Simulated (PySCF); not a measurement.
**C2H7P (dimethylphosphine): levels of theory compared**

Wanted: a comparison of 6 runs (HF/STO-3G, HF/3-21G, B2PLYP/6-311+G**, wB97M-V/6-311+G**, wB97X/6-311+G**, SCS-MP2/6-311+G**) of C2H7P (dimethylphosphine). 

Program for the calculation: PySCF 2.14.0.

2 further runs of the same task are left out: 2 set aside as unsound or not needed.

## (1) The structure to begin with

The species is C2H7P (10 atoms), meant as a singlet with charge 0. As SMILES, `CPC`. The coordinates come from a PBE0-D4/def2-TZVP relaxation.

Bond lengths: C1–P2 1.844 Å, P2–C3 1.844 Å, C1–H4 1.092 Å, C1–H5 1.092 Å, C1–H6 1.092 Å, P2–H7 1.422 Å, C3–H8 1.092 Å, C3–H9 1.092 Å, C3–H10 1.092 Å. Some angles: C1–P2–C3 100.2°, C1–P2–H7 97.1°, C3–P2–H7 97.1°, P2–C1–H4 113.1°, P2–C1–H5 109.3°, P2–C1–H6 108.8°, P2–C3–H8 108.8°, P2–C3–H9 109.3°, P2–C3–H10 113.1°, H4–C1–H5 109.1°.

## (2) A single-point energy at HF/STO-3G (run 1)

Contents of input.xyz:

```xyz
10
C2H7P
C     -0.939890     0.562750    -0.912230
P      0.641740     0.851990    -0.010090
C      0.649850    -0.610720     1.112180
H     -1.045210    -0.461770    -1.274720
H     -1.003490     1.248870    -1.759000
H     -1.773550     0.787080    -0.243020
H      1.509100     0.316840    -1.001430
H     -0.090800    -0.454900     1.899770
H      1.627440    -0.693200     1.591080
H      0.424820    -1.546950     0.597430
```

Contents of input.py:

```python
from pyscf import gto

system = gto.M(
    atom='input.xyz',
    max_memory=1860,
    basis='sto-3g',
    charge=0,
    verbose=3,
)

mf = system.RHF()
mf.conv_tol = 1e-10
mf.kernel()
if not mf.converged:
    mf = mf.newton().run(mf.mo_coeff, mf.mo_occ)

energy = mf.e_tot
print('Final energy', energy)
```

Started as:

```sh
$ OMP_NUM_THREADS=1 python input.py
```

What it wrote:

```text
converged SCF energy = -415.811173073139
Final energy -415.81117307313934
```

Wall time 0.6 s (1 thread of Arm Neoverse V2, shared host); peak memory 0.12 GiB.

## (3) The energy at HF/3-21G (run 2)

Contents of run.py:

```python
from pyscf import gto, scf

system = gto.Mole()
system.atom = '''
C     -0.939890     0.562750    -0.912230
P      0.641740     0.851990    -0.010090
C      0.649850    -0.610720     1.112180
H     -1.045210    -0.461770    -1.274720
H     -1.003490     1.248870    -1.759000
H     -1.773550     0.787080    -0.243020
H      1.509100     0.316840    -1.001430
H     -0.090800    -0.454900     1.899770
H      1.627440    -0.693200     1.591080
H      0.424820    -1.546950     0.597430
'''
system.spin = 0
system.basis = '3-21g'
system.max_memory = 1860
system.verbose = 4
system.charge = 0
system.build()

calc0 = scf.RHF(system)
calc0.conv_tol = 1e-10
calc0.kernel()
if not calc0.converged:
    calc0 = calc0.newton().run(calc0.mo_coeff, calc0.mo_occ)

e_final = calc0.e_tot
print('E = %.10f Eh' % e_final)
```

Started as:

```sh
$ OMP_NUM_THREADS=1 python run.py
```

What it wrote:

```text
PySCF version 2.14.0

[... 62 lines left out ...]
converged SCF energy = -418.36111273713
E = -418.3611127371 Eh
```

It took 0.54 s on 1 thread of Arm Neoverse V2, shared host; peak memory 0.1 GiB.

Run 3 isn't shown in full; the table further down has it.

## (4) A single-point energy at wB97M-V/6-311+G(d,p) (run 4)

Contents of run.py:

```python
from pyscf import gto, dft

molecule = gto.M(
    atom='''
C       -0.939890       0.562750      -0.912230
P        0.641740       0.851990      -0.010090
C        0.649850      -0.610720       1.112180
H       -1.045210      -0.461770      -1.274720
H       -1.003490       1.248870      -1.759000
H       -1.773550       0.787080      -0.243020
H        1.509100       0.316840      -1.001430
H       -0.090800      -0.454900       1.899770
H        1.627440      -0.693200       1.591080
H        0.424820      -1.546950       0.597430
''',
    basis='6-311+g**',
    max_memory=1860,
    verbose=3,
    charge=0,
)

calc0 = dft.RKS(molecule, xc='wb97m-v')
calc0.grids.level = 5
calc0.nlcgrids.level = 1
calc0.conv_tol = 1e-10
calc0.kernel()
if not calc0.converged:
    calc0 = calc0.newton().run(calc0.mo_coeff, calc0.mo_occ)

e_final = calc0.e_tot
print('E = %.10f Eh' % e_final)
```

Started as:

```sh
$ OMP_NUM_THREADS=1 python run.py
```

What it wrote:

```text
converged SCF energy = -421.719841237488
E = -421.7198412375 Eh
```

It took 1.8 min on 1 thread of Arm Neoverse V2, shared host; peak memory 0.69 GiB.

Run 5 isn't shown in full; the table further down has it.

## (5) The energy at SCS-MP2/6-311+G(d,p) (run 6)

Contents of geometry.xyz:

```xyz
10
C2H7P
C     -0.939890     0.562750    -0.912230
P      0.641740     0.851990    -0.010090
C      0.649850    -0.610720     1.112180
H     -1.045210    -0.461770    -1.274720
H     -1.003490     1.248870    -1.759000
H     -1.773550     0.787080    -0.243020
H      1.509100     0.316840    -1.001430
H     -0.090800    -0.454900     1.899770
H      1.627440    -0.693200     1.591080
H      0.424820    -1.546950     0.597430
```

Contents of calc.py:

```python
from pyscf import gto, mp

mol = gto.M(
    atom='geometry.xyz',
    basis='6-311+g**',
    verbose=4,
    max_memory=1860,
)

mf = mol.RHF()
mf.conv_tol = 1e-10
mf.kernel()
if not mf.converged:
    mf = mf.newton().run(mf.mo_coeff, mf.mo_occ)

pt = mp.MP2(mf, frozen=7).run()
e_final = mf.e_tot + 1.2 * pt.e_corr_os + pt.e_corr_ss / 3
print('E(%s) = %.9f' % ('SCS-MP2', e_final))
```

Started as:

```sh
$ OMP_NUM_THREADS=1 python calc.py
```

What it wrote:

```text
PySCF version 2.14.0

[... 62 lines left out ...]
converged SCF energy = -420.57338581059
[... 1 line left out ...]
******** <class 'pyscf.mp.mp2.RMP2'> ********
nocc = 10, nmo = 109
frozen orbitals 7
E(RMP2) = -421.012380862438  E_corr = -0.43899505184792
E(SCS-RMP2) = -421.019206677348  E_corr = -0.445820866757887
E_corr(same-spin) = -0.0934306101457122
E_corr(oppo-spin) = -0.345564441702208
E(SCS-MP2) = -421.019206677
```

Wall time 3.3 s (1 thread of Arm Neoverse V2, shared host); peak memory 0.35 GiB.

## (6) All runs side by side

| run | level | frozen core orbitals | integration grid | energy (Eh) | dipole moment (D) of the reference | HOMO energy (eV) | LUMO energy (eV) | wall time |
| --- | --- | --- | --- | --- | --- | --- | --- | --- |
| 1 | HF/STO-3G | – | – | -415.811173 | 0.49 | -7.23 | 12.92 | 0.6 s |
| 2 | HF/3-21G | – | – | -418.361113 | 1.36 | -9.30 | 5.55 | 0.54 s |
| 3 | B2PLYP/6-311+G** | 7 | 5 | -421.569918 | 1.33 | -7.67 | 0.64 | 22 s |
| 4 | wB97M-V/6-311+G** | – | 5 | -421.719841 | 1.29 | -8.87 | 0.84 | 1.8 min |
| 5 | wB97X/6-311+G** | – | 5 | -421.778073 | 1.38 | -9.02 | 1.65 | 35 s |
| 6 | SCS-MP2/6-311+G** | 7 | – | -421.019207 | 1.35 | -9.34 | 1.61 | 3.3 s |

## (7) What came out

```
                                          quantity          value
                               run 6: total energy  -421.01921 Eh
       run 6: dipole moment (Hartree–Fock density)         1.35 D
        run 6: HOMO energy (Hartree–Fock orbitals)       -9.34 eV
        run 6: LUMO energy (Hartree–Fock orbitals)        1.61 eV
      run 6: HOMO–LUMO gap (Hartree–Fock orbitals)       10.95 eV
run 6: correlation energy (7 core orbitals frozen)     -445.8 mEh
```

**Reading.** Over runs 1, 2, 3, 4, 5 the dipole moment (its size) runs from 0.49 D (HF/STO-3G) to 1.38 D (wB97X/6-311+G**). The two ends differ in method and basis. Over runs 1, 2, 3, 4, 5 the HOMO–LUMO gap runs from 8.31 eV (B2PLYP/6-311+G**) to 20.15 eV (HF/STO-3G). A double hybrid's value is that of its SCF part. Totals of different functionals can't be ranked against each other. In run 1 the basis is minimal, so the values are rough. All runs together took 2.8 min, the longest 1.8 min.
